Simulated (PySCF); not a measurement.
An unknown is described by computed data only.

Formula: C3H6N2.

| Quantity | Value |
| --- | --- |
| Rotational structure | rotational constants A, B, C: 15.269, 3.404, 3.107 GHz [GFN2-xTB] |
| Triplet | lowest triplet excitation (Tamm–Dancoff): 4.08 eV [TDA PBE0/def2-SVPD] |
| NMR, other nuclei | isotropic shieldings of nuclei other than C and H, by class: -92 (1 N), 235 (1 N) ppm [GIAO PBE0/pcSseg-1] |
| Polarisability | 48.7 au [PBE0/def2-SVPD] |
| 13C NMR | chemical shifts (computed TMS as zero) by class: 180.8 (1 C), 54.5 (1 C), 31.8 (1 C) ppm [GIAO PBE0/pcSseg-1] |
| Dipole | 2.27 D [PBE0/def2-SVPD] |
| 1H NMR | chemical shifts (computed TMS as zero) by class: 10.58 (1 H), 3.34 (1 H), 1.78 (1 H), 1.33 (1 H), 0.94 (2 H) ppm [GIAO PBE0/pcSseg-1] |

Electronic properties: PySCF, gas phase, density fitting. Levels stand in brackets. The structure is a single GFN2-xTB conformer in the gas phase; no vibrational or solvent corrections. NMR values are class means; diastereotopic atoms form classes of their own.

**Question.** What is the compound? Reason from the data.

**Answer.** Numbering: `[NH2:1][CH2:2][C@H:3]1[CH:4]=[N:5]1`. Its formula, C3H6N2, gives 2 degrees of unsaturation: 1 ring and 1 π bond in the structure found. 3 carbons fall into 3 classes; from least to most shielded: C=N carbon [C4] (180.8 ppm), chain sp3 carbon bound to nitrogen [C2] (54.5 ppm), ring sp3 carbon bound to nitrogen [C3] (31.8 ppm). Hydrogen classes from least to most shielded: 1 H on a C=N carbon, C4 (10.58 ppm), 1 H on an sp3 carbon bound to nitrogen, C2 (3.34 ppm), 1 H on an sp3 carbon bound to nitrogen, C2 (1.78 ppm), 1 H on an sp3 carbon bound to nitrogen, C3 (1.33 ppm), 2 H on a primary amine nitrogen, N1 (0.94 ppm, a mean of values up to 0.8 ppm apart in this geometry). The other shieldings belong to: -92 ppm, C=N nitrogen [N5]; 235 ppm, primary amine nitrogen [N1]. The optimised geometry has point group C1 and is an asymmetric top. Structure: `NC[C@H]1C=N1`. Computed isomers that give other values at the same levels: `CN(C)C#N` (rotational constant A: 9.135 GHz; this holds for the one conformer computed); `C=N/C=N/C` (rotational constant A: 24.085 GHz; this holds for the one conformer computed); `C=C/C=N/N` (13C chemical shifts (computed TMS as zero) by class: 145.1 (1 C), 139.9 (1 C), 121.0 (1 C) ppm). The assignments are read from this structure; whether some other isomer fits the data as well wasn't checked. The mirror image fits equally.

Conformer computed: `[NH2:1][CH2:2][C@H:3]1[CH:4]=[N:5]1`: N1–C2–C3–C4 -136°, H–N1–C2–C3 61°, H–N1–C2–C3 -57°.

Time and hardware: 5 timed runs behind this (inputs of 11 atoms) took 5.8 to 22 s of wall time each (median 12 s), on one thread of Arm Neoverse V2 or Intel Xeon Platinum 8488C (where recorded). Among them: TDDFT PBE0/def2-SVPD (2 runs), 8.1 to 14 s each; PBE0/pcSseg-1 NMR shielding (2 runs), 5.8 to 22 s each. Each time covers all that its run computed. Some hosts were shared with other jobs.
